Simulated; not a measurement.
Problem. Name a neutral molecule of C, F, O and H with size of the dipole moment (PBE/def2-TZVPP) between 1.55 and 1.85 D and HOMO energy (PBE0/def2-TZVPP) between -7.70 and -7.40 eV (PBE0-D4/def2-TZVP geometry).

Solution. `CCOCCF` (1.76 D, -7.67 eV); `FC1CCOC1` (1.65 D, -7.43 eV). Other molecules can fit too; these were computed, each in one conformer that needn't be the lowest.

Wall times of runs on species here: PBE0-D4/def2-TZVP vibrational analysis (2 runs), 2.9 to 4.8 min each. They ran on 4 to 8 threads of AMD EPYC 7R43 or Arm Neoverse V1. Shared hosts; development build.
